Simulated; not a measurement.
System: tetragonal perovskite BaTiO₃ (room-temperature form, which distorts further on cooling). Method: RPBE (PAW).

Numerical settings: plane-wave cutoff 520 eV, 8×8×8 k mesh, Fermi–Dirac smearing 0.01 eV, no spin polarisation, scalar-relativistic PAW data made under PBE.

Energies at three volumes about the minimum:

```json
[
 {"V (Å³/atom)": "13.841", "E − E_lowest (meV/atom)": "0.82"},
 {"V (Å³/atom)": "14.123", "E − E_lowest (meV/atom)": "0.00"},
 {"V (Å³/atom)": "14.405", "E − E_lowest (meV/atom)": "0.54"}
]
```

Fit a parabola by hand: where is the minimum, and what is the bulk modulus?

Slopes: (0.00 − 0.82)/(14.123 − 13.841) = -2.908 and (0.54 − 0.00)/(14.405 − 14.123) = 1.915 meV/Å³. Curvature E″ = 2 × (1.915 − (-2.908))/(14.405 − 13.841) = 17.103 meV/Å⁶. From the middle of the first interval, the slope vanishes at V0 = 13.9820 − (-2.908)/17.103 = 14.152 Å³/atom. B = V0 E″ = 14.152 × 17.103 meV/Å³ × 0.1602 GPa per meV/Å³ = 38.8 GPa. The full Birch–Murnaghan fit to all volumes gives V0 = 14.127 Å³/atom and B0 = 38.2 GPa.

Shape and atoms are relaxed at each volume. RPBE stretches the cell far too much along the polar axis (a = 3.987 Å, c = 4.443 Å at the minimum, where the real crystal is nearly cubic), so this low bulk modulus belongs to the overstretched cell and not to real BaTiO₃.

Note: the relaxation could not lower the start's symmetry, so the cell can be a saddle point above a distorted one; the bulk modulus comes from volumes at which shape and atoms were relaxed.
